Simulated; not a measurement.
# Nudged elastic band run: CH7ClSi

input.yaml

```yaml
crystal:
  periodic: [false, false, false]
  atoms:
    - { symbol: Si, position_ang: [-0.23455, 0.245211, -0.971415] }
    - { symbol: C, position_ang: [0.303131, -1.241669, 0.036719] }
    - { symbol: H, position_ang: [-1.669884, 0.582256, -0.732394] }
    - { symbol: H, position_ang: [0.58037, 1.448794, -0.593396] }
    - { symbol: H, position_ang: [-0.034301, 0.020701, -2.435033] }
    - { symbol: H, position_ang: [0.153432, 1.966685, 1.405235] }
    - { symbol: Cl, position_ang: [-0.33935, 1.626377, 2.548061] }
    - { symbol: H, position_ang: [0.179098, -1.037021, 1.111503] }
    - { symbol: H, position_ang: [1.361131, -1.483616, -0.15036] }
    - { symbol: H, position_ang: [-0.298977, -2.127719, -0.219016] }
basis:
  gaussian: { orbitals: def2-SVP }
hamiltonian:
  xc: r2scan
  dispersion: d4
neb:
  order_check: false
  images: 9
  f_tol: 0.05
  max_iterations: 60
  final_atoms:
    - { symbol: Si, position_ang: [-0.70702481, 1.75636094, -1.02035588] }
    - { symbol: C, position_ang: [0.70556101, -1.77385461, 0.89319141] }
    - { symbol: H, position_ang: [-2.10287435, 1.92354852, -1.50740514] }
    - { symbol: H, position_ang: [0.18046464, 2.76748953, -1.65552537] }
    - { symbol: H, position_ang: [-0.2187925, 0.38304903, -1.31681081] }
    - { symbol: H, position_ang: [0.39309934, -0.77457124, 1.22346861] }
    - { symbol: Cl, position_ang: [-0.68045149, 2.04364269, 1.03505201] }
    - { symbol: H, position_ang: [1.01149659, -2.36901562, 1.76406221] }
    - { symbol: H, position_ang: [1.5508333, -1.68455267, 0.19745068] }
    - { symbol: H, position_ang: [-0.13221173, -2.27209758, 0.38677629] }
  initial_path:
    images:
      - { positions_ang: [[-0.23455, 0.245211, -0.971415], [0.303131, -1.241669, 0.036719], [-1.669884, 0.582256, -0.732394], [0.58037, 1.448794, -0.593396], [-0.034301, 0.020701, -2.435033], [0.153432, 1.966685, 1.405235], [-0.33935, 1.626377, 2.548061], [0.179098, -1.037021, 1.111503], [1.361131, -1.483616, -0.15036], [-0.298977, -2.127719, -0.219016]] }
      - { positions_ang: [[-0.24587072, 0.34454926, -0.92110199], [0.3150298, -1.19708576, 0.10592732], [-1.68307084, 0.64037102, -0.72075887], [0.61987314, 1.50250042, -0.64147846], [-0.05079449, 0.01320579, -2.34599971], [0.13086997, 1.60138629, 1.34016595], [-0.36954395, 1.64991772, 2.34951196], [0.25277446, -1.11168714, 1.16692549], [1.34889342, -1.40914251, -0.1492976], [-0.31806079, -2.03401609, -0.1839901]] }
      - { positions_ang: [[-0.25719144, 0.44388752, -0.87078899], [0.3269286, -1.15250252, 0.17513564], [-1.69625768, 0.69848605, -0.70912373], [0.65937629, 1.55620685, -0.68956091], [-0.06728799, 0.00571057, -2.25696642], [0.10830794, 1.23608758, 1.27509691], [-0.39973789, 1.67345844, 2.15096292], [0.32645093, -1.18635329, 1.22234798], [1.33665584, -1.33466902, -0.1482352], [-0.33714458, -1.94031319, -0.1489642]] }
      - { positions_ang: [[-0.26851217, 0.54322578, -0.82047598], [0.3388274, -1.10791929, 0.24434397], [-1.70944452, 0.75660107, -0.6974886], [0.69887943, 1.60991327, -0.73764337], [-0.08378148, -0.00178464, -2.16793312], [0.08574591, 0.87078887, 1.21002786], [-0.42993184, 1.69699916, 1.95241388], [0.40012739, -1.26101943, 1.27777047], [1.32441825, -1.26019553, -0.1471728], [-0.35622837, -1.84661028, -0.1139383]] }
      - { positions_ang: [[-0.27983289, 0.64256404, -0.77016298], [0.35072619, -1.06333605, 0.31355229], [-1.72263137, 0.8147161, -0.68585346], [0.73838257, 1.6636197, -0.78572582], [-0.10027497, -0.00927985, -2.07889983], [0.06318388, 0.50549017, 1.14495881], [-0.46012578, 1.72053989, 1.75386484], [0.47380385, -1.33568557, 1.33319296], [1.31218067, -1.18572204, -0.14611041], [-0.37531216, -1.75290737, -0.0789124]] }
      - { positions_ang: [[-0.29115361, 0.7419023, -0.71984997], [0.36262499, -1.01875281, 0.38276061], [-1.73581821, 0.87283112, -0.67421833], [0.77788572, 1.71732612, -0.83380828], [-0.11676847, -0.01677506, -1.98986654], [0.04062185, 0.14019146, 1.07988976], [-0.49031973, 1.74408061, 1.5553158], [0.54748032, -1.41035172, 1.38861544], [1.29994309, -1.11124855, -0.14504801], [-0.39439595, -1.65920447, -0.0438865]] }
      - { positions_ang: [[-0.37432785, 0.94479403, -0.77995115], [0.4312122, -1.16977317, 0.48484677], [-1.80922944, 1.0829746, -0.84085569], [0.6584015, 1.9273588, -0.9981517], [-0.13717328, 0.06318976, -1.85525539], [0.11111735, -0.04276108, 1.10860553], [-0.52834608, 1.80399302, 1.45126305], [0.64028357, -1.6020845, 1.4637048], [1.35012113, -1.22590937, -0.07654827], [-0.3419591, -1.78178309, 0.04224606]] }
      - { positions_ang: [[-0.45750209, 1.14768575, -0.84005234], [0.4997994, -1.32079353, 0.58693293], [-1.88264066, 1.29311808, -1.00749306], [0.53891729, 2.13739148, -1.16249512], [-0.15757808, 0.14315458, -1.72064425], [0.18161285, -0.22571362, 1.1373213], [-0.56637244, 1.86390544, 1.34721029], [0.73308683, -1.79381728, 1.53879415], [1.40029917, -1.3405702, -0.00804853], [-0.28952226, -1.90436171, 0.12837862]] }
      - { positions_ang: [[-0.54067633, 1.35057748, -0.90015352], [0.5683866, -1.47181389, 0.68901909], [-1.95605189, 1.50326156, -1.17413042], [0.41943307, 2.34742417, -1.32683854], [-0.17798289, 0.22311939, -1.5860331], [0.25210835, -0.40866616, 1.16603707], [-0.60439879, 1.92381786, 1.24315753], [0.82589008, -1.98555006, 1.61388351], [1.45047721, -1.45523102, 0.0604512], [-0.23708542, -2.02694034, 0.21451118]] }
      - { positions_ang: [[-0.62385057, 1.55346921, -0.9602547], [0.63697381, -1.62283425, 0.79110525], [-2.02946312, 1.71340504, -1.34076778], [0.29994885, 2.55745685, -1.49118196], [-0.19838769, 0.30308421, -1.45142196], [0.32260385, -0.5916187, 1.19475284], [-0.64242514, 1.98373027, 1.13910477], [0.91869334, -2.17728284, 1.68897286], [1.50065526, -1.56989184, 0.12895094], [-0.18464857, -2.14951896, 0.30064374]] }
      - { positions_ang: [[-0.70702481, 1.75636094, -1.02035588], [0.70556101, -1.77385461, 0.89319141], [-2.10287435, 1.92354852, -1.50740514], [0.18046464, 2.76748953, -1.65552537], [-0.2187925, 0.38304903, -1.31681081], [0.39309934, -0.77457124, 1.22346861], [-0.68045149, 2.04364269, 1.03505201], [1.01149659, -2.36901562, 1.76406221], [1.5508333, -1.68455267, 0.19745068], [-0.13221173, -2.27209758, 0.38677629]] }
```

Run as:

```bash
$ dft run input.yaml --threads 2 --pin off --max-ram 3072MiB --backend cpu --events-out ev --progress --plain --runs-dir out
```

Output, in part (warnings, iteration lines, the closing report on the highest movable image, with atoms numbered from 0):

```
NEB end point (image 0): max|allowed force component| = 7.906e-3 eV/Å (the criterion of neb.relax_end_points is 1.000e-2)
NEB end point (image 10): max|allowed force component| = 8.465e-3 eV/Å (the criterion of neb.relax_end_points is 1.000e-2)
NEB iter   1: max|band force component| = 8.330e0 eV/Å  barrier→ = 2.0263 eV  barrier← = 2.9510 eV  Δτ_max = 0.2000 Å  (283 SCF iters)
NEB iter   2: max|band force component| = 2.318e0 eV/Å  barrier→ = 1.8094 eV  barrier← = 2.7341 eV  Δτ_max = 0.2000 Å  (258 SCF iters)
NEB iter   3: max|band force component| = 2.157e0 eV/Å  barrier→ = 1.7304 eV  barrier← = 2.6551 eV  Δτ_max = 0.1982 Å  (254 SCF iters)
NEB iter   4: max|band force component| = 3.620e-1 eV/Å  barrier→ = 1.7251 eV  barrier← = 2.6497 eV  CI = image 5  Δτ_max = 0.1902 Å  (250 SCF iters)
NEB iter   5: max|band force component| = 4.800e-1 eV/Å  barrier→ = 1.7343 eV  barrier← = 2.6590 eV  CI = image 5  Δτ_max = 0.0901 Å  (250 SCF iters)
NEB iter   6: max|band force component| = 1.175e-1 eV/Å  barrier→ = 1.7336 eV  barrier← = 2.6583 eV  CI = image 5  Δτ_max = 0.0692 Å  (254 SCF iters)
NEB iter   7: max|band force component| = 9.584e-2 eV/Å  barrier→ = 1.7333 eV  barrier← = 2.6580 eV  CI = image 5  Δτ_max = 0.0270 Å  (233 SCF iters)
NEB iter   8: max|band force component| = 4.185e-2 eV/Å  barrier→ = 1.7333 eV  barrier← = 2.6579 eV  CI = image 5  Δτ_max = 0.0000 Å  (452 SCF iters)
Total energy: -21540.29265944 eV, -791.5911546998 hartree
Atom 0 at    -0.290143     0.738987    -0.722117 Å, force     0.000120    -0.002094    -0.005544 eV/Å
Atom 1 at     0.357458    -1.003315     0.387080 Å, force     0.000335    -0.000296     0.007956 eV/Å
Atom 2 at    -1.749609     0.991168    -0.740231 Å, force     0.002218    -0.000066    -0.001001 eV/Å
Atom 3 at     0.714031     1.814274    -0.893697 Å, force    -0.001257    -0.002079    -0.000402 eV/Å
Atom 4 at    -0.067666    -0.149347    -1.920980 Å, force    -0.001904     0.005032     0.001891 eV/Å
Atom 5 at     0.035786     0.074828     0.944264 Å, force     0.000523    -0.002855     0.002334 eV/Å
Atom 6 at    -0.430177     1.609119     1.679196 Å, force    -0.000439     0.001573     0.000486 eV/Å
Atom 7 at     0.525131    -1.315452     1.435765 Å, force    -0.000045     0.000684    -0.003780 eV/Å
Atom 8 at     1.316578    -1.094757    -0.138258 Å, force     0.002509     0.000985    -0.001091 eV/Å
Atom 9 at    -0.411290    -1.665505    -0.031118 Å, force    -0.002060    -0.000883    -0.000850 eV/Å
Dipole moment:     0.203427    -0.688419    -0.404657 e Å
```

It converged. A vibrational analysis at the climbing image gives one clearly imaginary mode, 620i cm⁻¹: a first-order saddle point. The orbitals stay closed-shell, which can raise the energy where a bond breaks towards radicals; this wasn't checked here.

Final band (atoms are numbered from 1 in the order of the input):

| image | path coordinate (Å) | energy (kJ/mol) | Si1–C2 (Å) | H6–Cl7 (Å) | Si1–Cl7 (Å) |
| --- | --- | --- | --- | --- | --- |
| 0 | 0.00 | 0.0 | 1.88 | 1.29 | 3.78 |
| 1 | 0.67 | 1.8 | 1.88 | 1.29 | 3.78 |
| 2 | 1.33 | 8.0 | 1.89 | 1.29 | 3.70 |
| 3 | 2.00 | 20.8 | 1.90 | 1.30 | 3.37 |
| 4 | 2.66 | 76.8 | 1.96 | 1.36 | 2.90 |
| 5 | 3.33 | 167.2 | 2.16 | 1.76 | 2.56 |
| 6 | 4.03 | 92.9 | 2.59 | 2.04 | 2.25 |
| 7 | 4.72 | -4.3 | 3.02 | 2.19 | 2.12 |
| 8 | 5.42 | -66.3 | 3.41 | 2.39 | 2.09 |
| 9 | 6.11 | -86.6 | 3.83 | 2.75 | 2.08 |
| 10 | 6.81 | -89.2 | 4.26 | 3.02 | 2.08 |

The run took 2.5 min on 2 threads of Arm Neoverse V2, with other jobs on the host, peak memory 0.14 GiB.
